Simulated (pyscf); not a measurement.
Cl–GeH: [singlet] + H₂ + H• → Cl–GeH₂• + H₂, a three-body step in which H₂ gives one H to the germylene's Ge and the other to H• (doublet surface; H–H broken, Ge–H, H–H formed). PySCF, gas phase, ωB97X-D3(BJ)/def2-SVP geometries. Energies in kJ/mol from the separated reactants.

AM1 to PM7: differences of heats of formation from MOPAC, which are fitted to 298 K values and so differ in kind from electronic energies by zero-point and thermal terms. Open shells are spin-unrestricted. 

Problem. In single points PM6 puts the saddle at -18.4 kJ/mol and the reaction energy at -239.9 kJ/mol. Should these be trusted to within a few kcal/mol? Compare with ωB97M-D3(BJ)/def2-TZVP.

Solution. ωB97M-D3(BJ)/def2-TZVP gives ΔE‡ = 11.4 kJ/mol and ΔE = -210.9 kJ/mol. PM6 lies 29.8 kJ/mol under it in the barrier and 29.0 kJ/mol under it in the reaction energy, so on this step it does not hold to within 12.6 kJ/mol. At PM6 this geometry lies under one side, so its ΔE‡ may be no barrier of that level. ωB97M-D3(BJ)/def2-TZVP has limits of its own. This is the saddle that the search found; another between the same sides may lie lower. In the def2 sets elements up to Kr have no core potential.
